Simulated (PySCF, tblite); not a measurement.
# C4H9NO: Lewis adducts

Aim: compute the Lewis adducts of C4H9NO (`CCC(=O)NC`).

Programs: tblite 0.8.0 and PySCF 2.14.0, with routines of our own; each step states its level. All values are computed. Atoms count from 0.

## (1) The system as given

15 atoms, charge 0, multiplicity 1; geometry from: start built from the parent or by distance geometry.

## (2) Optimising the geometry with GFN2-xTB

Job settings and geometry (Å):

```
{"job": {"kind": "relax", "xc": "GFN2-xTB", "basis": "xTB"}, "charge": 0, "multiplicity": 1}
C     -2.305400     0.578500     0.486000
C     -1.267600    -0.396100     0.044000
C      0.115400     0.182800     0.214500
O      0.263200     1.393400     0.620000
N      1.229200    -0.625400    -0.140100
C      2.572600    -0.080600    -0.035000
H     -1.921600     1.604800     0.583900
H     -3.130900     0.508600    -0.257900
H     -2.678500     0.223900     1.492300
H     -1.426000    -0.555800    -1.032800
H     -1.390900    -1.351400     0.600300
H      1.077100    -1.614900    -0.507500
H      2.571300     0.972900     0.325100
H      3.117700    -0.093700    -1.019700
H      3.165400    -0.731200     0.640600
```

On the command line:

```
$ OMP_NUM_THREADS=1 python redox_run.py task.json out
```

The driver reads the jobs from task.json and runs them one after another.

What it wrote:

```text
step      E/eV     max force
  0    -547.60311    4.661
  1    -547.93752    3.873
  2    -548.07273    0.915
  3    -548.13845    0.636
  4    -548.17396    0.463
  5    -548.18746    0.368
  6    -548.21346    0.417
  7    -548.22004    0.200
  8    -548.22424    0.182
  9    -548.22787    0.178
 10    -548.23186    0.197
 11    -548.23451    0.140
 12    -548.23632    0.100
 13    -548.23798    0.157
 14    -548.23972    0.174
 15    -548.24102    0.109
 16    -548.24184    0.088
 17    -548.24249    0.086
 18    -548.24321    0.088
 19    -548.24397    0.096
 20    -548.24474    0.068
 21    -548.24553    0.093
 22    -548.24652    0.112
 23    -548.24778    0.123
 24    -548.24925    0.129
 25    -548.25085    0.100
 26    -548.25250    0.106
 27    -548.25397    0.115
 28    -548.25503    0.080
 29    -548.25568    0.054
 30    -548.25619    0.060
 31    -548.25680    0.076
 32    -548.25767    0.089
 33    -548.25879    0.098
 34    -548.26003    0.080
 35    -548.26134    0.105
 36    -548.26287    0.132
 37    -548.26472    0.134
 38    -548.26710    0.135
 39    -548.26994    0.157
 40    -548.27128    0.233
 41    -548.27457    0.277
 42    -548.27767    0.139
 43    -548.28009    0.078
 44    -548.28325    0.097
 45    -548.28449    0.111
 46    -548.28559    0.069
 47    -548.28618    0.060
 48    -548.28664    0.066
 49    -548.28717    0.077
 50    -548.28781    0.066
 51    -548.28824    0.048
 52    -548.28870    0.061
 53    -548.28912    0.057
 54    -548.28957    0.063
 55    -548.28994    0.047
 56    -548.29016    0.029
 57    -548.29026    0.028
 58    -548.29032    0.025
 59    -548.29044    0.028
 60    -548.29062    0.034
 61    -548.29082    0.029
 62    -548.29098    0.030
 63    -548.29109    0.029
 64    -548.29123    0.028
 65    -548.29143    0.034
 66    -548.29167    0.042
 67    -548.29188    0.034
 68    -548.29199    0.029
 69    -548.29207    0.024
 70    -548.29213    0.019
 71    -548.29218    0.020
 72    -548.29220    0.013
 73    -548.29223    0.010
```

Relaxation path: (not every step is listed)

```csv
step,energy from step 0 (eV),largest force (eV/Å)
0,0.0000,4.6610
1,-0.3344,3.8730
2,-0.4696,0.9145
3,-0.5353,0.6358
4,-0.5708,0.4630
5,-0.5843,0.3685
6,-0.6104,0.4173
7,-0.6169,0.1998
8,-0.6211,0.1823
14,-0.6366,0.1744
20,-0.6416,0.0680
26,-0.6494,0.1063
32,-0.6546,0.0890
38,-0.6640,0.1353
44,-0.6801,0.0973
50,-0.6847,0.0664
56,-0.6870,0.0293
62,-0.6879,0.0302
68,-0.6889,0.0289
69,-0.6890,0.0237
70,-0.6890,0.0191
71,-0.6891,0.0205
72,-0.6891,0.0125
73,-0.6891,0.0097
```

Distances of close pairs at the start and the end, largest changes first:

```csv
bond,before (Å),after (Å),change (Å)
C2–O3,1.285,1.211,-0.074
C2–N4,1.421,1.356,-0.065
N4–H11,1.066,1.007,-0.059
C0–H8,1.130,1.087,-0.043
C5–H13,1.126,1.092,-0.034
C0–C1,1.491,1.523,+0.032
C0–H7,1.113,1.087,-0.026
C5–H12,1.113,1.089,-0.025
```

The next job starts from the end point, and lists it.

## (3) Infrared spectrum with GFN2-xTB

Job settings and geometry (Å):

```
{"job": {"kind": "ir", "xc": "GFN2-xTB", "basis": "xTB"}, "charge": 0, "multiplicity": 1}
C     -2.328703     0.516756     0.521901
C     -1.217363    -0.321056    -0.096011
C      0.152452     0.282304     0.184307
O      0.323241     1.396009     0.627587
N      1.178882    -0.547295    -0.125659
C      2.560198    -0.164524     0.033323
H     -2.246067     1.545512     0.181661
H     -3.304207     0.125070     0.243830
H     -2.243185     0.513467     1.605433
H     -1.342989    -0.365949    -1.181447
H     -1.247981    -1.342632     0.289609
H      0.987471    -1.459066    -0.507979
H      2.567504     0.845220     0.440181
H      3.079343    -0.170776    -0.927219
H      3.072576    -0.837061     0.724208
```

What it wrote:

```text
mode    cm-1     km/mol
  1      22.4      0.96
  2     123.5      1.59
  3     138.2      2.69
  4     187.2      3.54
  5     199.8      3.19
  6     303.6     14.51
  7     428.0     28.38
  8     448.9     72.74
  9     572.5      1.81
 10     646.7      1.96
 11     821.3     25.75
 12     870.4     12.58
 13    1031.2     19.12
 14    1056.7      4.76
 15    1065.5     20.39
 16    1106.6     50.57
 17    1111.2      0.46
 18    1132.2      0.02
 19    1200.6     63.29
 20    1236.4      0.66
 21    1316.6      7.79
 22    1392.5      5.53
 23    1409.5      2.96
 24    1422.6    194.11
 25    1454.0      2.45
 26    1464.8     11.65
 27    1483.9     16.99
 28    1486.5      2.53
 29    1499.2      5.27
 30    1754.1    454.68
 31    2954.4     27.53
 32    2965.1     40.77
 33    2970.7     29.86
 34    2981.5     50.19
 35    3035.4      1.72
 36    3036.5     45.39
 37    3048.8     29.07
 38    3056.1     16.23
 39    3463.4      2.89
ZPE 334.349  H(298)-E 357.528  G(298)-E 251.089 kJ/mol  S 357.00 J/(mol K)
```

The strongest bands and the atoms that carry them (share of the mass-weighted mode):

```csv
cm⁻¹,km/mol,atoms
449,72.7,"H11 51 %, N4 11 %"
1107,50.6,"H12 18 %, H11 13 %, C1 13 %"
1201,63.3,"H11 46 %, C2 16 %, C5 13 %, N4 10 %"
1423,194.1,"N4 38 %, H11 22 %, C2 19 %"
1754,454.7,"C2 64 %, O3 33 %"
2965,40.8,"H13 47 %, H14 44 %"
2982,50.2,"H14 50 %, H13 46 %"
3036,45.4,H7 92 %
```

## (4) Relaxing the molecule at PBE0-D3(BJ)/ma-def2-SVP

The job, as its differences from that of step 3:

```diff
@@ -1,2 +1,2 @@
-{"job": {"kind": "ir", "xc": "GFN2-xTB", "basis": "xTB"}, "charge": 0, "multiplicity": 1}
+{"job": {"xc": "PBE0", "basis": "ma-def2-SVP", "d3": "d3bj", "grid": 1, "kind": "geom"}, "charge": 0, "multiplicity": 1}
 C     -2.328703     0.516756     0.521901
```

What it wrote:

```text
step   0  E = -287.31606182  max force = 0.015210
step   1  E = -287.31731786  max force = 0.003372
step   2  E = -287.31736650  max force = 0.000366
step   3  E = -287.31739774  max force = 0.001265
step   4  E = -287.31743054  max force = 0.006069
step   5  E = -287.31752653  max force = 0.002539
step   6  E = -287.31755857  max force = 0.001488
step   7  E = -287.31754161  max force = 0.000499
step   8  E = -287.31756453  max force = 0.000306
optimisation converged
```

It took 55 s on 1 thread of Arm Neoverse V2, shared host; peak memory 0.63 GiB.

Step by step:

```csv
step,energy from step 0 (eV),largest force component (eV/Å)
0,0.0000,0.7821
1,-0.0342,0.1734
2,-0.0355,0.0188
3,-0.0364,0.0650
4,-0.0372,0.3121
5,-0.0399,0.1306
6,-0.0407,0.0765
7,-0.0403,0.0257
8,-0.0409,0.0157
```

Distances of close pairs at the start and the end, largest changes first:

```csv
bond,before (Å),after (Å),change (Å)
C0–H8,1.087,1.101,+0.014
C0–H7,1.087,1.100,+0.012
C0–H6,1.087,1.099,+0.012
C5–H13,1.092,1.103,+0.011
C1–H9,1.094,1.105,+0.011
C1–H10,1.092,1.103,+0.011
C5–H12,1.089,1.098,+0.009
C5–H14,1.092,1.101,+0.009
```

The end geometry stands in the next job.

```csv
at the end point,value
point group (found at 0.08 Å tolerance),C1
"rotational constants (GHz, main isotopes)","8.778, 2.071, 1.782"
dipole moment (D),3.78
```

## (5) Harmonic vibrations (C4H9NO): PBE0-D3(BJ)/ma-def2-SVP

Job settings and geometry (Å):

```
{"job": {"xc": "PBE0", "basis": "ma-def2-SVP", "d3": "d3bj", "grid": 2, "kind": "hessian"}, "charge": 0, "multiplicity": 1}
C     -2.310534     0.336962     0.649342
C     -1.224390    -0.297297    -0.201526
C      0.135124     0.340703     0.021690
O      0.263009     1.534314     0.230232
N      1.195761    -0.509817    -0.054990
C      2.560447    -0.066277     0.053197
H     -2.327816     1.424897     0.495037
H     -3.299420    -0.070941     0.393622
H     -2.133414     0.157337     1.720701
H     -1.456612    -0.159984    -1.272693
H     -1.171591    -1.386118    -0.034057
H      1.010302    -1.485938    -0.240798
H      2.546818     0.978357     0.390567
H      3.088019    -0.111427    -0.914370
H      3.116282    -0.669975     0.786947
```

What it wrote:

```text
coarse grid: 12072 points
cycle   1  E = -287.1355412896  dE =  6.766e-01  |g| = 8.004e-01  |ddm| = 4.191e+00
cycle   2  E = -286.6179752153  dE =  5.176e-01  |g| = 1.774e+00  |ddm| = 5.742e+00
cycle   3  E = -287.2683005113  dE = -6.503e-01  |g| = 1.665e-01  |ddm| = 4.832e+00
cycle   4  E = -287.2736978895  dE = -5.397e-03  |g| = 7.862e-02  |ddm| = 2.601e-01
cycle   5  E = -287.2750401408  dE = -1.342e-03  |g| = 1.559e-02  |ddm| = 9.131e-02
cycle   6  E = -287.2750890526  dE = -4.891e-05  |g| = 5.406e-03  |ddm| = 1.994e-02
cycle   7  E = -287.2750954738  dE = -6.421e-06  |g| = 9.327e-04  |ddm| = 7.676e-03
final grid: 115384 points
cycle   8  E = -287.3176132836  dE = -1.553e-05  |g| = 1.149e-02  |ddm| = 6.835e-02
cycle   9  E = -287.3175475006  dE =  6.578e-05  |g| = 2.146e-02  |ddm| = 4.078e-02
cycle  10  E = -287.3176405149  dE = -9.301e-05  |g| = 2.425e-03  |ddm| = 3.042e-02
cycle  11  E = -287.3176418643  dE = -1.349e-06  |g| = 1.113e-04  |ddm| = 3.066e-03
cycle  12  E = -287.3176418668  dE = -2.491e-09  |g| = 6.318e-05  |ddm| = 3.205e-04
cycle  13  E = -287.3176418677  dE = -9.411e-10  |g| = 1.690e-05  |ddm| = 9.387e-05
cycle  14  E = -287.3176418678  dE = -6.366e-11  |g| = 5.543e-06  |ddm| = 3.450e-05
converged SCF energy = -287.3176418678

mode    cm-1
  1      41.9
  2      57.9
  3     158.5
  4     211.3
  5     247.4
  6     323.5
  7     437.4
  8     506.7
  9     604.6
 10     707.5
 11     810.1
 12     880.7
 13    1014.8
 14    1064.8
 15    1095.8
 16    1134.5
 17    1140.9
 18    1170.4
 19    1243.9
 20    1275.1
 21    1371.3
 22    1398.5
 23    1421.9
 24    1440.6
 25    1464.6
 26    1469.6
 27    1477.0
 28    1479.9
 29    1577.0
 30    1810.3
 31    3047.5
 32    3053.9
 33    3065.5
 34    3106.0
 35    3130.1
 36    3157.5
 37    3176.3
 38    3185.6
 39    3683.2
ZPE 344.788  H(298)-E 367.442  G(298)-E 262.555 kJ/mol  S 351.79 J/(mol K)
```

Wall time 8.3 min (1 thread of Arm Neoverse V2, shared host); peak memory 2.1 GiB.

Zero-point energy 344.79 kJ/mol (xTB gave 334.35).

## (6) Single point (C4H9NO): wB97X-D3(BJ)/ma-def2-TZVP

Geometry: PBE0-D3(BJ)/ma-def2-SVP.

The job, as its differences from that of step 5:

```diff
@@ -1,2 +1,2 @@
-{"job": {"xc": "PBE0", "basis": "ma-def2-SVP", "d3": "d3bj", "grid": 2, "kind": "hessian"}, "charge": 0, "multiplicity": 1}
+{"job": {"kind": "sp", "xc": "wB97X", "basis": "ma-def2-TZVP", "d3": "d3bj", "grid": 2}, "charge": 0, "multiplicity": 1}
 C     -2.310534     0.336962     0.649342
```

What it wrote:

```text
coarse grid: 12072 points
cycle   1  E = -287.9294451446  dE =  9.541e-01  |g| = 8.650e-01  |ddm| = 2.672e+00
cycle   2  E = -287.7916539033  dE =  1.378e-01  |g| = 1.287e+00  |ddm| = 1.935e+00
cycle   3  E = -288.0829878264  dE = -2.913e-01  |g| = 6.615e-02  |ddm| = 1.136e+00
cycle   4  E = -288.0837981838  dE = -8.104e-04  |g| = 4.292e-02  |ddm| = 9.139e-02
cycle   5  E = -288.0841666035  dE = -3.684e-04  |g| = 7.807e-03  |ddm| = 4.449e-02
cycle   6  E = -288.0841902622  dE = -2.366e-05  |g| = 3.370e-03  |ddm| = 1.639e-02
cycle   7  E = -288.0841948957  dE = -4.634e-06  |g| = 1.177e-03  |ddm| = 8.360e-03
final grid: 115384 points
cycle   8  E = -288.0696161669  dE = -5.354e-05  |g| = 5.121e-03  |ddm| = 5.602e-02
cycle   9  E = -288.0696149593  dE =  1.208e-06  |g| = 6.108e-03  |ddm| = 8.135e-03
cycle  10  E = -288.0696212042  dE = -6.245e-06  |g| = 6.343e-04  |ddm| = 4.329e-03
cycle  11  E = -288.0696212950  dE = -9.086e-08  |g| = 2.825e-04  |ddm| = 8.209e-04
cycle  12  E = -288.0696213187  dE = -2.369e-08  |g| = 5.354e-05  |ddm| = 4.998e-04
cycle  13  E = -288.0696213207  dE = -2.009e-09  |g| = 3.252e-05  |ddm| = 2.020e-04
converged SCF energy = -288.0696213207
```

Run time: 17 s. Hardware: 1 thread of Arm Neoverse V2, shared host; peak memory 1.1 GiB.

## (7) Relaxing the molecule with GFN2-xTB

This step treats C4H10NO−, `CC[C@@H]([O-])NC`.

Job settings and geometry (Å):

```
{"job": {"kind": "relax", "xc": "GFN2-xTB", "basis": "xTB"}, "charge": -1, "multiplicity": 1}
C     -2.294300     0.330800     0.644100
C     -1.235100    -0.288600    -0.224500
C      0.152600     0.333100     0.024900
O      0.260500     1.548900     0.209600
N      1.192500    -0.513700    -0.043700
C      2.549400    -0.068000     0.044400
H     -2.327400     1.430700     0.484000
H     -3.288000    -0.061900     0.398600
H     -2.124400     0.150500     1.719500
H     -1.466000    -0.162700    -1.267400
H     -1.178500    -1.390100    -0.040900
H      1.001800    -1.492700    -0.240900
H      2.535600     0.980700     0.407200
H      3.095400    -0.113300    -0.923200
H      3.108800    -0.653100     0.787500
H      0.184600     0.660300    -1.011600
```

What it wrote:

```text
step      E/eV     max force
  0    -561.61242   13.566
  1    -564.06287    5.131
  2    -564.85453    2.990
  3    -565.56928    2.115
  4    -565.68014    1.070
  5    -565.84160    0.720
  6    -565.88337    0.544
  7    -565.91916    0.454
  8    -565.94312    0.476
  9    -565.96660    0.361
 10    -565.98026    0.293
 11    -565.98944    0.204
 12    -565.99539    0.210
 13    -566.00009    0.179
 14    -566.00388    0.129
 15    -566.00653    0.126
 16    -566.00874    0.146
 17    -566.01120    0.138
 18    -566.01366    0.124
 19    -566.01558    0.114
 20    -566.01695    0.090
 21    -566.01813    0.094
 22    -566.01946    0.098
 23    -566.02112    0.100
 24    -566.02309    0.101
 25    -566.02527    0.120
 26    -566.02749    0.139
 27    -566.02953    0.123
 28    -566.03148    0.134
 29    -566.03353    0.118
 30    -566.03551    0.120
 31    -566.03736    0.115
 32    -566.03921    0.123
 33    -566.04110    0.100
 34    -566.04304    0.097
 35    -566.04499    0.101
 36    -566.04687    0.118
 37    -566.04871    0.122
 38    -566.05048    0.101
 39    -566.05179    0.090
 40    -566.05260    0.065
 41    -566.05322    0.070
 42    -566.05381    0.056
 43    -566.05444    0.066
 44    -566.05521    0.078
 45    -566.05604    0.077
 46    -566.05693    0.086
 47    -566.05784    0.094
 48    -566.05878    0.084
 49    -566.05969    0.069
 50    -566.06063    0.073
 51    -566.06156    0.080
 52    -566.06246    0.081
 53    -566.06326    0.071
 54    -566.06401    0.076
 55    -566.06493    0.094
 56    -566.06644    0.110
 57    -566.06864    0.156
 58    -566.07145    0.166
 59    -566.07442    0.128
 60    -566.07738    0.147
 61    -566.08038    0.182
 62    -566.08391    0.272
 63    -566.08904    0.214
 64    -566.09753    0.258
 65    -566.10657    0.274
 66    -566.11205    0.320
 67    -566.12039    0.298
 68    -566.12906    0.194
 69    -566.13491    0.189
 70    -566.13767    0.231
 71    -566.14243    0.199
 72    -566.14430    0.228
 73    -566.14906    0.207
 74    -566.15136    0.164
 75    -566.15519    0.127
 76    -566.15817    0.128
 77    -566.16180    0.139
 78    -566.16441    0.130
 79    -566.16617    0.120
 80    -566.16768    0.130
 81    -566.16963    0.125
 82    -566.17171    0.098
 83    -566.17376    0.062
 84    -566.17431    0.047
 85    -566.17487    0.049
 86    -566.17508    0.039
 87    -566.17526    0.026
 88    -566.17542    0.027
 89    -566.17555    0.025
 90    -566.17565    0.023
 91    -566.17574    0.021
 92    -566.17582    0.020
 93    -566.17587    0.017
 94    -566.17591    0.018
 95    -566.17594    0.016
 96    -566.17598    0.013
 97    -566.17601    0.014
 98    -566.17603    0.009
```

Along the way: (not every step is listed)

```csv
step,energy from step 0 (eV),largest force (eV/Å)
0,0.0000,13.5662
1,-2.4504,5.1308
2,-3.2421,2.9901
3,-3.9569,2.1149
4,-4.0677,1.0696
5,-4.2292,0.7195
6,-4.2709,0.5439
7,-4.3067,0.4542
8,-4.3307,0.4759
16,-4.3963,0.1460
24,-4.4107,0.1006
32,-4.4268,0.1227
40,-4.4402,0.0646
48,-4.4464,0.0844
56,-4.4540,0.1103
64,-4.4851,0.2583
72,-4.5319,0.2279
80,-4.5553,0.1298
88,-4.5630,0.0266
93,-4.5634,0.0166
94,-4.5635,0.0176
95,-4.5635,0.0160
96,-4.5636,0.0134
97,-4.5636,0.0136
98,-4.5636,0.0095
```

Close pairs (by a distance rule), those that changed most:

```csv
bond,before (Å),after (Å),change (Å)
C2–N4,1.343,1.534,+0.192
C2–H15,1.087,1.180,+0.092
C2–O3,1.234,1.279,+0.045
C1–C2,1.541,1.576,+0.035
C0–H6,1.112,1.088,-0.024
C1–H10,1.118,1.097,-0.022
C1–H9,1.076,1.094,+0.019
C5–H12,1.110,1.092,-0.017
```

The final coordinates are the input of the step that follows.

## (8) Harmonic vibrations with GFN2-xTB

Job settings and geometry (Å):

```
{"job": {"kind": "ir", "xc": "GFN2-xTB", "basis": "xTB"}, "charge": -1, "multiplicity": 1}
C     -1.905353     0.153661     0.853779
C     -1.351738    -0.158761    -0.524794
C      0.109250     0.416782    -0.659192
O      0.239215     1.671452    -0.446124
N      0.935558    -0.464541     0.286897
C      2.279672     0.033384     0.398416
H     -1.754126     1.215017     1.036353
H     -2.970050    -0.086167     0.936989
H     -1.349676    -0.402183     1.604997
H     -1.964139     0.326718    -1.290444
H     -1.354956    -1.238672    -0.715194
H      0.936411    -1.415151    -0.081803
H      2.176604     1.118031     0.478573
H      2.925913    -0.190203    -0.473491
H      2.766147    -0.363895     1.298829
H      0.448994     0.075586    -1.736288
```

What it wrote:

```text
mode    cm-1     km/mol
  1      73.0      3.73
  2      99.2      9.27
  3     170.0      1.38
  4     195.7      9.06
  5     221.9      9.34
  6     269.2      8.00
  7     378.6      7.54
  8     507.1      7.95
  9     603.7     35.76
 10     749.4     86.69
 11     810.1     39.46
 12     853.0     88.43
 13     871.4     74.82
 14    1017.5      6.18
 15    1053.0     17.95
 16    1075.6      9.55
 17    1091.7     54.20
 18    1122.0     59.74
 19    1136.0     71.94
 20    1244.6     20.00
 21    1265.5     72.82
 22    1297.8    230.09
 23    1315.1     70.14
 24    1359.4     12.29
 25    1367.3     13.16
 26    1377.9      5.26
 27    1410.8    286.78
 28    1484.8      2.74
 29    1485.8     11.72
 30    1491.0      7.41
 31    1500.4     11.86
 32    1511.4      6.73
 33    1932.8    721.09
 34    2738.2    226.45
 35    2878.3    181.27
 36    2888.2    159.34
 37    2922.0    138.87
 38    2943.4    124.66
 39    2965.3     18.71
 40    3029.5     39.40
 41    3033.4     37.18
 42    3278.3     90.92
ZPE 353.015  H(298)-E 375.951  G(298)-E 270.661 kJ/mol  S 353.15 J/(mol K)
```

Which atoms move in the most intense modes:

```csv
cm⁻¹,km/mol,atoms
1298,230.1,"C2 28 %, O3 20 %, H9 16 %"
1411,286.8,"H15 25 %, C2 23 %, H12 12 %"
1933,721.1,H15 95 %
2738,226.4,H13 91 %
2878,181.3,H14 91 %
2888,159.3,H10 89 %
2922,138.9,H7 86 %
2943,124.7,H9 84 %
```

## (9) Relaxing the molecule at PBE0-D3(BJ)/ma-def2-SVP

This step treats C₄H₁₀NO−, `CC[C@@H]([O-])NC`.

The job, as its differences from that of step 8:

```diff
@@ -1,2 +1,2 @@
-{"job": {"kind": "ir", "xc": "GFN2-xTB", "basis": "xTB"}, "charge": -1, "multiplicity": 1}
+{"job": {"xc": "PBE0", "basis": "ma-def2-SVP", "d3": "d3bj", "grid": 1, "kind": "geom"}, "charge": -1, "multiplicity": 1}
 C     -1.905353     0.153661     0.853779
```

What it wrote:

```text
step   0  E = -287.88455449  max force = 0.030936
step   1  E = -287.88675449  max force = 0.009329
step   2  E = -287.88697706  max force = 0.003610
step   3  E = -287.88706113  max force = 0.000784
step   4  E = -287.88708728  max force = 0.000541
step   5  E = -287.88709329  max force = 0.000325
optimisation converged
```

It took 51 s on 1 thread of Arm Neoverse V2, shared host; peak memory 0.62 GiB.

The steps of the relaxation:

```csv
step,energy from step 0 (eV),largest force component (eV/Å)
0,0.0000,1.5908
1,-0.0599,0.4797
2,-0.0659,0.1856
3,-0.0682,0.0403
4,-0.0689,0.0278
5,-0.0691,0.0167
```

Distances of close pairs at the start and the end, largest changes first:

```csv
bond,before (Å),after (Å),change (Å)
C2–O3,1.279,1.306,+0.027
C2–H15,1.180,1.157,-0.023
C2–N4,1.534,1.516,-0.018
C1–C2,1.576,1.558,-0.018
C0–H8,1.087,1.102,+0.014
C0–H6,1.088,1.102,+0.014
C1–H10,1.097,1.110,+0.013
C5–H13,1.108,1.119,+0.011
```

The final coordinates are the input of the step that follows.

```csv
at the end point,value
point group (found at 0.08 Å tolerance),C1
"rotational constants (GHz, main isotopes)","6.104, 2.318, 2.055"
```

(Part 1 of 2 ends here.)
